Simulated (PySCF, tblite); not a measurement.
# Complex of CH2NP and ammonia

A gas-phase complex of CH2NP and ammonia; neutral, singlet. The structure comes from a short search (6 tight-binding starts) and was relaxed by PBE0-D3(BJ)/def2-SVPD; another way of binding may lie lower. Frequencies by PBE0-D3(BJ)/def2-SVPD show no clear imaginary mode.

```tsv
part	name	SMILES	atoms	charge	multiplicity
1	CH2NP	N#CP	1–5	0	1
2	ammonia	N	6–9	0	1
```

```tsv
atom	part	x (Å)	y (Å)	z (Å)
N1	1	2.086	-0.277	-0.692
C2	1	1.071	-0.094	-0.162
P3	1	-0.409	0.206	0.834
H4	1	-0.923	1.201	-0.041
H5	1	-1.144	-0.863	0.254
N6	2	-3.122	0.625	1.736
H7	2	-3.919	0.434	1.135
H8	2	-3.215	0.036	2.559
H9	2	-3.205	1.588	2.050
```

Contacts between parts, classed by geometry: C2–P3···N6 2.890 Å (pnictogen bond, 165°).

Interaction energies are complex less parts, with the parts frozen as they stand in it; counterpoise-corrected, in kcal/mol (PySCF).

(1) How strongly do the parts interact, level by level?

(2) What holds them together? Decompose the wB97M-D3(BJ)/def2-TZVPD energy: frozen parts, their antisymmetrised product, then relaxation.

The parts were also relaxed and run alone, at the levels used for the complex: shieldings by PBE0/pcSseg-2.

Values alone: C2–P3 bond (Å): 1.790; shielding of P3 (ppm): 521.2; shielding of N6 (ppm): 262.5; shielding of C2 (ppm): 64.0.

(3) How do these values change when the complex forms?

(4) What are the binding energy from relaxed parts (wB97M-D3(BJ)/def2-TZVPD), and ΔH and ΔG of association at 298.15 K and 1 atm?

Answers

(1) 
```tsv
level	interaction	superposition error removed
wB97M-D3(BJ)/def2-TZVPD	-5.10	-0.23
PBE0-D3(BJ)/def2-TZVPD	-5.45	-0.20
```

(2) electrostatic -10.0, Pauli repulsion +9.9, orbital relaxation -4.0, dispersion correction -1.3 kcal/mol, which sum to the value before the counterpoise correction; the Pauli term holds the exchange-correlation of the frozen density too. Of the attraction, 66 % is electrostatic, 26 % is orbital relaxation, 8 % is dispersion correction.

(3) 
| property | alone | in the complex | change |
| --- | --- | --- | --- |
| C2–P3 bond (Å) | 1.790 | 1.809 | +0.019 |
| shielding of P3 (ppm) | 521.2 | 525.2 | +4.0 |
| shielding of N6 (ppm) | 262.5 | 248.4 | -14.1 |
| shielding of C2 (ppm) | 64.0 | 58.4 | -5.7 |

(4) -5.02 kcal/mol, -3.60 with zero-point energy; ΔH -3.5 and ΔG +4.2 kcal/mol, from harmonic vibrations by PBE0-D3(BJ)/def2-SVPD with low modes damped.

Timing: wall time, on one thread of AMD EPYC 9R45: PBE0/pcSseg-2 NMR shielding in PySCF, 13 s. The hosts were shared, so the times are rough.
